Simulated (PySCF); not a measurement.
Compound: C₂H₃Cl₂ (doublet state).
Geometry (GFN2-xTB, Å), atoms numbered from 1 in this order:
```xyz
7
C2H3Cl2 angstrom
C     -0.9066   -0.1752   -0.0338
C      0.4579    0.1314    0.2281
Cl     0.8827    1.8217   -0.0274
Cl     1.5191   -0.8793   -0.9982
H     -1.4517    0.3597   -0.7880
H     -1.3461   -1.0510    0.4042
H      0.8480   -0.2025    1.1881
```

The hyperfine couplings belong to this conformer and change with its torsions.

Identity: `[CH2]C(Cl)Cl` [radical].

Method used: UKS B3LYP, pcH-1 on C Cl H, non-relativistic, mean-field spin-orbit, GIAO in PySCF 2.14.0. Isolated species at its GFN2-xTB geometry, gas phase. A GFN2-xTB geometry isn't a minimum of the functional, and hyperfine couplings can be far from their values at a DFT geometry. Stability of the SCF solution: not tested.

The largest Mulliken spin populations are on C1 (+0.95), Cl4 (+0.17) and C2 (-0.07). The positive populations add up to 1.15 and the negative ones to -0.15, together 2S = 1. The angles at C1 add up to 359.2°, so it is planar; its axial dipolar tensor and the negative couplings of its protons fit spin in a p orbital normal to that plane.

Task: McConnell's relation a(H) = Q·ρ ties the coupling of a proton on a planar π carbon to the spin population of that carbon. What Q do the computed values give?

Result: 
| H | C | ρ(C) | a(H) (G) | a/ρ (G) |
| --- | --- | --- | --- | --- |
| H5 | C1 | +0.955 | -20.69 | -21.7 |
| H6 | C1 | +0.955 | -20.62 | -21.6 |

These protons share one ρ (within 0.01), so their mean ratio, Q = -21.6 G, is no test of linearity. In every row coupling and population have opposite signs.

Couplings in gauss use g_iso = 2.0024.

On one thread of an Arm Neoverse V1, no GPU, on a shared host, this took 16 s.
